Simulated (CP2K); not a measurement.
# C2H4FNS (SMILES NC(=S)CF), run twice

Aim: a single-point energy of C2H4FNS at PM3.

Program for the calculation: CP2K 2026.2.

2 further runs of the same task are left out: 1 that didn't finish, 1 set aside as unsound or not needed.

### 1 The system as given

C2H4FNS has 9 atoms, charge 0, and is taken as a singlet. As SMILES, `NC(=S)CF`. The coordinates come from a GFN2-xTB relaxation. This is one conformer, not always the lowest.

Bond lengths: N1–C2 1.335 Å, C2–S3 1.636 Å, C2–C4 1.505 Å, C4–F5 1.372 Å, N1–H6 1.008 Å, N1–H7 1.006 Å, C4–H8 1.095 Å, C4–H9 1.095 Å. Some angles: N1–C2–S3 123.2°, N1–C2–C4 116.9°, S3–C2–C4 119.9°, C2–C4–F5 111.9°, C2–N1–H6 121.1°, C2–N1–H7 119.0°, C2–C4–H8 110.3°, C2–C4–H9 110.3°, F5–C4–H8 107.5°, F5–C4–H9 107.6°.

### 2 First attempt

The input, run.inp:

```
&GLOBAL
   PROJECT run
   RUN_TYPE ENERGY
   PRINT_LEVEL MEDIUM
&END GLOBAL

&FORCE_EVAL
   METHOD Quickstep
   &DFT
      &QS
         METHOD PM3
         EPS_DEFAULT 1.0E-10
         &SE
            &COULOMB
               CUTOFF [angstrom] 50
               RC_RANGE [angstrom] 0
            &END COULOMB
            &EXCHANGE
               CUTOFF [angstrom] 50
               RC_RANGE [angstrom] 0
            &END EXCHANGE
         &END SE
      &END QS
      &POISSON
         PERIODIC NONE
         POISSON_SOLVER ANALYTIC
      &END POISSON
      &SCF
         SCF_GUESS ATOMIC
         EPS_SCF 1.0E-07
         MAX_SCF 80
         &DIAGONALIZATION
            ALGORITHM STANDARD
         &END DIAGONALIZATION
         &MIXING
            METHOD DIRECT_P_MIXING
            ALPHA 0.4
         &END MIXING
      &PRINT
         &MOMENTS
            PERIODIC F
            REFERENCE COM
            MAX_MOMENT 1
         &END MOMENTS
         &MO ON
            ENERGIES T
            OCCUPATION_NUMBERS T
            NDIGITS 6
            &EACH
               QS_SCF 0
            &END EACH
            ADD_LAST NUMERIC
         &END MO
         &HIRSHFELD OFF
         &END HIRSHFELD
      &END PRINT
   &END DFT
   &SUBSYS
      &CELL
         ABC 19.9 17.7 19.6
         PERIODIC NONE
      &END CELL
      &COORD
         N     -1.309810    -0.252600     0.209790
         C     -0.105330     0.220150     0.540240
         S      0.209140     0.954180     1.967760
         C      0.995490     0.044670    -0.470450
         F      0.546840    -0.565170    -1.614680
         H     -1.469940    -0.691450    -0.683480
         H     -2.070420    -0.149000     0.860770
         H      1.794890    -0.578680    -0.055910
         H      1.409150     1.017910    -0.754040
      &END COORD
      &TOPOLOGY
         &CENTER_COORDINATES
         &END CENTER_COORDINATES
      &END TOPOLOGY
   &END SUBSYS
&END FORCE_EVAL
```

Started as:

```
$ OMP_NUM_THREADS=1 cp2k.psmp run.inp > run.out
```

The log of the run:

```text
Possible matches for unknown subsection

 MOMENTS

   subsection MOMENTS in section %__ROOT__%FORCE_EVAL%DFT%ENERGY_CORRECTION%PRINT score:  110
   subsection MOMENTS in section %__ROOT__%FORCE_EVAL%DFT%REAL_TIME_PROPAGATION%PRINT score:  110
   subsection MOMENTS in section %__ROOT__%FORCE_EVAL%DFT%PRINT score:  110
   subsection MOMENTS_FT in section %__ROOT__%FORCE_EVAL%DFT%REAL_TIME_PROPAGATION%PRINT score:  107
   enum SILENT in section %__ROOT__%GLOBAL%PRINT for keyword _SECTION_PARAMETERS_ score:  106

 *******************************************************************************
 *   ___                                                                       *
 *  /   \                                                                      *
 * [ABORT]                                                                     *
 *  \___/               unknown subsection MOMENTS of section PRINT            *
 *    |                                                                        *
 *  O/|                                                                        *
 * /| |                                                                        *
 * / \                                               input/input_parsing.F:192 *
 *******************************************************************************

 ===== Routine Calling Stack =====

            6 section_vals_parse
            5 section_vals_parse
            4 section_vals_parse
            3 section_vals_parse
            2 section_vals_parse
            1 read_input
```

Wall time 0.88 s (1 thread of Intel Xeon 6975P-C (Granite Rapids), shared host); peak memory 0.16 GiB.

### 3 Diagnosis

The program refused the input.

The telling line is `\___/               unknown subsection MOMENTS of section PRINT`. Cause: a section of the input isn't closed.

### 4 Try two

The input, job.inp:

```
&global
  project_name job
  run_type ENERGY
  print_level HIGH
&end global

&force_eval
  method QS
  &dft
    charge 0
    multiplicity 1
    &qs
      method PM3
      eps_default 1.0E-10
      &se
        &coulomb
          cutoff [angstrom] 50
          rc_range [angstrom] 0
        &end coulomb
        &exchange
          cutoff [angstrom] 50
          rc_range [angstrom] 0
        &end exchange
      &end se
    &end qs
    &poisson
      periodic NONE
      poisson_solver ANALYTIC
    &end poisson
    &scf
      scf_guess ATOMIC
      eps_scf 1.0E-07
      max_scf 80
      &diagonalization
        algorithm STANDARD
      &end diagonalization
      &mixing
        method DIRECT_P_MIXING
        alpha 0.4
      &end mixing
    &end scf
    &print
      &moments
        periodic F
        reference COM
        max_moment 1
      &end moments
      &mo ON
        energies T
        occupation_numbers T
        ndigits 6
        &each
          qs_scf 0
        &end each
        add_last NUMERIC
      &end mo
      &hirshfeld OFF
      &end hirshfeld
    &end print
  &end dft
  &subsys
    &cell
      abc [angstrom] 19.9 17.7 19.6
      periodic NONE
    &end cell
    &coord
      N     -1.309810    -0.252600     0.209790
      C     -0.105330     0.220150     0.540240
      S      0.209140     0.954180     1.967760
      C      0.995490     0.044670    -0.470450
      F      0.546840    -0.565170    -1.614680
      H     -1.469940    -0.691450    -0.683480
      H     -2.070420    -0.149000     0.860770
      H      1.794890    -0.578680    -0.055910
      H      1.409150     1.017910    -0.754040
    &end coord
    &topology
      &center_coordinates
      &end center_coordinates
    &end topology
  &end subsys
&end force_eval
```

Started as:

```
$ OMP_NUM_THREADS=1 cp2k.psmp -i job.inp -o job.out
```

The log of the run:

```text
CP2K| version string:                                       CP2K version 2026.2
[...]
 GLOBAL| Method name                                                        CP2K
[...]
 GLOBAL| Run type                                                         ENERGY
[...]
                             - Atoms:                                          9
[...]
                             - Spherical basis functions:                     24
[...]
 Number of electrons:                                                         30
[...]
     1 P_Mix/Diag. 0.40E+00    0.0     0.70565104       -33.7094358738 -3.37E+01
[...]
    20 DIIS/Diag.  0.55E-07    0.0     0.00000009       -39.9303882764 -4.26E-14
  *** SCF run converged in    20 steps ***
  Core-core repulsion energy [eV]:                           2153.60575019078942
  Core Hamiltonian energy [eV]:                             -1760.31620329140333
  Two-electron integral energy [eV]:                        -2959.70133966024605
  Electronic energy [eV]:                                   -3240.16687312152635
  Total energy [eV]:                                        -1086.56112293073716
  Atomic reference energy [eV]:                              1085.79487744132462
  Heat of formation [kcal/mol]:                               -17.67004215956608
[...]
 *** WARNING in qs_scf_post_se.F:661 :: TOT_DENSITY_CUBE  not implemented ***
 *** for Semi-Empirical calculations!                                     ***
 *** WARNING in qs_scf_post_se.F:667 :: E_DENSITY_CUBE not implemented for ***
 *** Semi-Empirical calculations!                                          ***
[...]
 SE_DIPOLE| Moment [Debye]          2.03615311       1.95697995       3.07605517
 SE_DIPOLE| Derivative [a.u.]       0.00000000       0.00000000       0.00000000
 *** WARNING in qs_scf_post_se.F:140 :: Printing of MO cube files not ***
 *** implemented for Semi-Empirical method.                           ***
 *** WARNING in qs_scf_post_se.F:154 :: DFT+U not available for ***
 *** Semi-Empirical method.                                     ***
 *** WARNING in qs_scf_post_se.F:161 :: Kinetic energy not available for ***
 *** Semi-Empirical method.                                              ***
 ENERGY| Total FORCE_EVAL ( QS ) energy [hartree]            -39.930388276410341
 *** WARNING in force_env_methods.F:472 :: To print the stress tensor ***
 *** switch on the virial evaluation with the keyword: STRESS_TENSOR  ***
[...]
```

It took 0.86 s on 1 thread of Intel Xeon 6975P-C (Granite Rapids), shared host; peak memory 0.19 GiB.

### 5 Summary of results

At PM3:

| quantity | value |
| --- | --- |
| total energy | -39.93039 Eh |
| dipole moment | 4.18 D |
| HOMO energy | -8.94 eV |
| heat of formation | -17.7 kcal/mol |
